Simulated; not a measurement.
**B₂H, doublet along the angle B2-B1-H3**

Starting geometry (PBE0/def2-TZVP stationary point for this spin, not checked as a minimum):

```xyz
3

B     0.0000    0.0000    0.1151
B     0.0000    0.0000   -1.4076
H     0.0000    0.0000    1.2925
```

From there the angle named below is changed in its plane at fixed bond lengths, both arms turning rigidly about the middle atom; atoms are numbered as listed. Energies are in eV, counted from the starting geometry at the same level.

Basis 6-31G. Correlated methods freeze the noble-gas cores. R marks a restricted (for open shells ROHF) determinant. Active spaces: valence = (7e, 9o) chosen from the atoms' valence shells.

Coupled cluster chose its determinant by a search with trial CCSD, here up to 0.30 eV above the lowest Hartree–Fock solution of its kind. The determinant at some points fills πx and πy unequally, so it is a mixture of Σ and Δ, which weighs on every level built on one determinant. Runs in a small pair space aren't shown, since their orbitals change along the scan. A value is left out where its run failed or describes another state than the reference as far as symmetry and spin tell, or, spin-broken singlets apart, can't be checked.

Full CI is exact within this basis and frozen core; it isn't the basis-set limit.

| angle B2-B1-H3 (°) | full CI | unpaired electrons (full CI) | error RCCSD(T) | error BCCD(T) | error RCCSDT(Q) | error RCCSDTQ | error MRCISD (valence space) | error MRCISD+Q (valence space) |
| --- | --- | --- | --- | --- | --- | --- | --- | --- |
| 72.7 | 0.329 | 1.73 | -0.098 | -0.067* | 0.006 | 0.002 | 0.004 | 0.002 |
| 87.9 | 0.196 | 1.69 | -0.107 | -0.062 | 0.006 | 0.001 | 0.004 | 0.002 |
| 103.9 | 0.046 | 1.67 | -0.101 | -0.057 | 0.005 | 0.000 | 0.005 | 0.002 |
| 120.8 | -0.068 | 1.71 | -0.091 | -0.048 | 0.004 | 0.000 | 0.005 | 0.003 |
| 142.3 | -0.079 | 1.93 | -0.093 | -0.026* | -0.004* | 0.000* | 0.006 | 0.004 |
| 155.2 | -0.023 | 2.34 | – | – | – | – | 0.007 | 0.005 |
| 180.0 | 0.000 | 3.03 | 0.000 | 0.000 | 0.000* | 0.000* | 0.000 | 0.000 |

An asterisk marks runs whose energy the program itself flagged as in doubt.

Unpaired electrons are Σ n²(2−n)² over natural occupations. Errors are those of relative energies. In total energy the starting point itself misses full CI by: RCCSD(T) 0.135, BCCD(T) 0.137, RCCSDT(Q) -0.002, RCCSDTQ 0.002, MRCISD (valence space) 0.016, MRCISD+Q (valence space) 0.004 eV.

Spread of the error over the points with a reference, to 180.0 ° (largest less smallest): RCCSDTQ 0.002 (6 of 7 points), MRCISD+Q (valence space) 0.005, MRCISD (valence space) 0.007, RCCSDT(Q) 0.010 (6 of 7 points), BCCD(T) 0.067 (6 of 7 points), RCCSD(T) 0.107 (6 of 7 points) eV.

Cost: 161 timed runs behind this (inputs of 3 atoms) took 1.7 s to 4 min of wall time each (median 9.1 s), on one thread of Intel Xeon at 2.5 GHz. Among them: PBE0/6-31G (7 runs), 3.8 to 6 s each; PBE/6-31G (7 runs), 6.5 to 13 s each; BCCD(T)/6-31G (7 runs), 7 to 16 s each; CCSD(T)/6-31G (14 runs), 6.5 to 17 s each; CCSDT(Q)/6-31G (14 runs), 15 to 32 s each; CCSDTQ/6-31G (14 runs), 72 s to 4 min each. Launch command: `dft run in.yaml --threads 1 --pin off --events-out ev --progress --plain --max-ram 2393MiB`. The times give a sense of scale, and aren't a controlled comparison. The hosts were shared with other jobs. The program was a development build.
